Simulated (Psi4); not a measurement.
# SVWN5/6-31G(d) (spherical functions) run of C2H8N2 (1,1-dimethylhydrazine)

Aim: the vertical ionisation energy of C2H8N2 (1,1-dimethylhydrazine) at SVWN5/6-31G* (spherical functions), from 2 runs. 

The results are computed with Psi4 1.11.

2 further runs of the same task are left out: 2 set aside as unsound or not needed.

### Step 1. Starting point

C2H8N2 has 12 atoms, charge 0, and is taken as a singlet. SMILES: `CN(C)N`. The shape is that of a PBE0-D4/def2-TZVP optimisation. This is one conformer, not always the lowest.

Bond lengths: C1–N2 1.444 Å, N2–C3 1.443 Å, N2–N4 1.411 Å, C1–H5 1.092 Å, C1–H6 1.107 Å, C1–H7 1.092 Å, C3–H8 1.092 Å, C3–H9 1.089 Å, C3–H10 1.105 Å, N4–H11 1.024 Å, N4–H12 1.013 Å. Some angles: C1–N2–C3 111.9°, C1–N2–N4 112.6°, C3–N2–N4 109.0°, N2–C1–H5 110.0°, N2–C1–H6 112.3°, N2–C1–H7 109.8°, N2–C3–H8 109.5°, N2–C3–H9 109.1°, N2–C3–H10 112.6°, N2–N4–H11 110.5°.

### Step 2. A single-point energy at SVWN5/6-31G(d) (spherical functions)

Input file c2h8n2.dat:

```
memory 2200 MB

molecule {
  0 1
  C     -0.952780    -0.799160    -0.047750
  N     -0.054320     0.204910     0.471800
  C      1.328950    -0.161040     0.285210
  N     -0.273210     1.476640    -0.098810
  H     -0.758940    -1.759430     0.435710
  H     -0.844930    -0.935230    -1.140790
  H     -1.986150    -0.514420     0.161870
  H      1.527520    -1.105400     0.796580
  H      1.963760     0.615630     0.709740
  H      1.595880    -0.285320    -0.780290
  H     -0.434210     1.395340    -1.106410
  H     -1.111540     1.867480     0.313130
  symmetry c1
  no_reorient
  no_com
}

set {
  basis 6-31G*
  reference rks
  puream true
  e_convergence 1e-09
  d_convergence 1e-08
  scf_type pk
  dft_radial_points 99
  dft_spherical_points 590
}

energy_value, wavefunction = energy("scf", dft_functional={"name": "SVWN5", "x_functionals": {"LDA_X": {}}, "c_functionals": {"LDA_C_VWN": {}}}, return_wfn=True)
oeprop(wavefunction, "MULLIKEN_CHARGES", "MAYER_INDICES", "QUADRUPOLE")
print_variables()
```

On the command line:

```bash
$ psi4 c2h8n2.dat c2h8n2.out -n 1
```

c2h8n2.out, shortened:

```text
[...]
  Running in c1 symmetry.
[...]
  Nuclear repulsion =  139.810453614986670
[...]
  Multiplicity = 1
[...]
  Nalpha       = 17
  Nbeta        = 17
[...]
    Number of basis functions: 72
[...]
   @RKS iter   1:  -188.29191024248604    1.39613e-01   1.38155e-02 DIIS/ADIIS
[...]
   @RKS iter  12:  -188.80315232513803   -5.42855e-12   7.78920e-09 DIIS
[...]
    Orbital Energies [Eh]
    ---------------------
    Doubly Occupied:
       1A    -13.875798     2A    -13.855200     3A     -9.783463
       4A     -9.774854     5A     -0.887734     6A     -0.716120
       7A     -0.633471     8A     -0.542982     9A     -0.450540
      10A     -0.441542    11A     -0.405272    12A     -0.373848
      13A     -0.343680    14A     -0.333699    15A     -0.316258
      16A     -0.199719    17A     -0.171331
[...]
  @RKS Final Energy:  -188.80315232513803
   => Energetics <=
    Nuclear Repulsion Energy =            139.8104536149866703
    One-Electron Energy =                -533.2464349064939597
    Two-Electron Energy =                 230.6088713642315611
    DFT Exchange-Correlation Energy =     -25.9760423978622903
    Empirical Dispersion Energy =           0.0000000000000000
    VV10 Nonlocal Energy =                  0.0000000000000000
    Total Energy =                       -188.8031523251380293
[...]
 Multipole Moments:
 ------------------------------------------------------------------------------------
     Multipole            Electronic (a.u.)      Nuclear  (a.u.)        Total (a.u.)
 ------------------------------------------------------------------------------------
 L = 1.  Multiply by 2.5417464519 to convert [e a0] to [Debye]
 Dipole X            :         -0.2658533           -0.1593039           -0.4251573
 Dipole Y            :        -10.2858195            9.9934387           -0.2923809
 Dipole Z            :         -6.8334854            6.4727466           -0.3607388
 Magnitude           :                                                    0.6295854
 L = 2.  Multiply by 1.3450342976 to convert [e a0^2] to [Debye ang]
 Quadrupole XX       :       -132.3142129          114.2090782          -18.1051348
 Quadrupole XY       :         -1.6368837           -0.3100512           -1.9469349
[...]
  Mulliken Charges: (a.u.)
   Center  Symbol    Alpha    Beta     Spin     Total
       1     C     3.20573  3.20573  0.00000 -0.41147
       2     N     3.60119  3.60119  0.00000 -0.20238
       3     C     3.19495  3.19495  0.00000 -0.38990
       4     N     3.80103  3.80103  0.00000 -0.60205
       5     H     0.40991  0.40991  0.00000  0.18018
       6     H     0.43244  0.43244  0.00000  0.13513
       7     H     0.41273  0.41273  0.00000  0.17453
       8     H     0.41416  0.41416  0.00000  0.17167
       9     H     0.40158  0.40158  0.00000  0.19684
      10     H     0.43280  0.43280  0.00000  0.13440
      11     H     0.35775  0.35775  0.00000  0.28449
[...]
```

Run time: 20 s. Hardware: 1 thread of AMD EPYC 7R43 (Zen 3), shared host; peak memory 0.62 GiB.

### Step 3. The doublet cation

Input file calc.py:

```python
import psi4

psi4.set_memory('2200 MB')
psi4.set_num_threads(1)
psi4.core.set_output_file('output.dat', False)

mol = psi4.geometry("""
1 2
C     -0.952780    -0.799160    -0.047750
N     -0.054320     0.204910     0.471800
C      1.328950    -0.161040     0.285210
N     -0.273210     1.476640    -0.098810
H     -0.758940    -1.759430     0.435710
H     -0.844930    -0.935230    -1.140790
H     -1.986150    -0.514420     0.161870
H      1.527520    -1.105400     0.796580
H      1.963760     0.615630     0.709740
H      1.595880    -0.285320    -0.780290
H     -0.434210     1.395340    -1.106410
H     -1.111540     1.867480     0.313130
symmetry c1
no_reorient
no_com
""")

options = {'basis': '6-31G*', 'reference': 'uks', 'puream': True, 'e_convergence': 1e-09, 'd_convergence': 1e-08, 'scf_type': 'pk', 'dft_radial_points': 99, 'dft_spherical_points': 590, 'maxiter': 100}
psi4.set_options(options)

result = psi4.energy("scf", dft_functional={"name": "SVWN5", "x_functionals": {"LDA_X": {}}, "c_functionals": {"LDA_C_VWN": {}}})
print(f'scf energy: {result:.10f} Eh')
for k, v in sorted(psi4.core.scalar_variables().items()):
    print(f'{k:45s} {v:18.10f}')
```

On the command line:

```bash
$ python calc.py
```

output.dat, shortened:

```text
[...]
  Running in c1 symmetry.
[...]
  Nuclear repulsion =  139.810453614986670
[...]
  Multiplicity = 2
[...]
  Nalpha       = 17
  Nbeta        = 16
[...]
    Number of basis functions: 72
[...]
   @UKS iter   1:  -188.15850880821313    2.73014e-01   1.16857e-02 ADIIS/DIIS
[...]
   @UKS iter  15:  -188.49537250334018   -4.54747e-13   4.98406e-09 DIIS
[...]
   @S^2 Observed:                7.513275996E-01
[...]
    Orbital Energies [Eh]
    ---------------------
    Alpha Occupied:
       1A    -14.218863     2A    -14.134984     3A    -10.023386
       4A    -10.010773     5A     -1.183509     6A     -0.988654
       7A     -0.886114     8A     -0.801269     9A     -0.720773
      10A     -0.706273    11A     -0.667345    12A     -0.624483
      13A     -0.580252    14A     -0.572287    15A     -0.548812
      16A     -0.487663    17A     -0.471500
    Alpha Virtual:
      18A     -0.171226    19A     -0.141707    20A     -0.102278
      21A     -0.096100    22A     -0.088952    23A     -0.078479
      24A     -0.071432    25A     -0.052060    26A     -0.046321
[...]
  @UKS Final Energy:  -188.49537250334018
   => Energetics <=
    Nuclear Repulsion Energy =            139.8104536149866703
    One-Electron Energy =                -524.4462558456701800
    Two-Electron Energy =                 221.7671088099220924
    DFT Exchange-Correlation Energy =     -25.6266790825787538
    Empirical Dispersion Energy =           0.0000000000000000
    VV10 Nonlocal Energy =                  0.0000000000000000
    Total Energy =                       -188.4953725033401781
[...]
 Multipole Moments:
 ------------------------------------------------------------------------------------
     Multipole            Electronic (a.u.)      Nuclear  (a.u.)        Total (a.u.)
 ------------------------------------------------------------------------------------
 L = 1.  Multiply by 2.5417464519 to convert [e a0] to [Debye]
 Dipole X            :         -0.2744092           -0.1593039           -0.4337131
 Dipole Y            :         -9.8648608            9.9934387            0.1285778
 Dipole Z            :         -6.7883824            6.4727466           -0.3156358
 Magnitude           :                                                    0.5516024
[...]
```

The script printed:

```text
scf energy: -188.4953725033 Eh
CURRENT ENERGY                                   -188.4953725033
CURRENT REFERENCE ENERGY                         -188.4953725033
DD SOLVATION ENERGY                                 0.0000000000
DFT FUNCTIONAL TOTAL ENERGY                      -188.4953725033
DFT TOTAL ENERGY                                 -188.4953725033
DFT VV10 ENERGY                                     0.0000000000
DFT XC ENERGY                                     -25.6266790826
GRID ELECTRONS ALPHA                               17.0000001712
GRID ELECTRONS BETA                                16.0000001856
GRID ELECTRONS TOTAL                               33.0000003568
NUCLEAR REPULSION ENERGY                          139.8104536150
ONE-ELECTRON ENERGY                              -524.4462558457
PCM POLARIZATION ENERGY                             0.0000000000
PE ENERGY                                           0.0000000000
SCF ITERATION ENERGY                             -188.4953725033
SCF ITERATIONS                                     15.0000000000
SCF TOTAL ENERGY                                 -188.4953725033
TWO-ELECTRON ENERGY                               221.7671088099
XC GRID RADIAL POINTS                              99.0000000000
XC GRID SPHERICAL POINTS                          590.0000000000
XC GRID TOTAL POINTS                           654289.0000000000
```

It took 38 s on 1 thread of AMD EPYC 7R43 (Zen 3), shared host; peak memory 0.62 GiB.

### Step 4. What came out

At SVWN5/6-31G* (spherical functions):

```
                                          quantity          value
                      singlet C2H8N2: total energy  -188.80315 Eh
                     singlet C2H8N2: dipole moment         1.60 D
                       singlet C2H8N2: HOMO energy       -4.66 eV
                       singlet C2H8N2: LUMO energy        1.21 eV
                     singlet C2H8N2: HOMO–LUMO gap        5.87 eV
                      doublet cation: total energy  -188.49537 Eh
doublet cation: HOMO energy (highest over α and β)      -12.53 eV
 doublet cation: LUMO energy (lowest over α and β)      -12.04 eV
                              doublet cation: ⟨S²⟩          0.751
vertical ionisation energy (to the doublet cation)       8.375 eV
```

What this shows: Removing an electron at fixed nuclei costs 8.38 eV (193 kcal/mol). The negative HOMO energy of the first species, 4.66 eV, lies 3.71 eV below that difference.
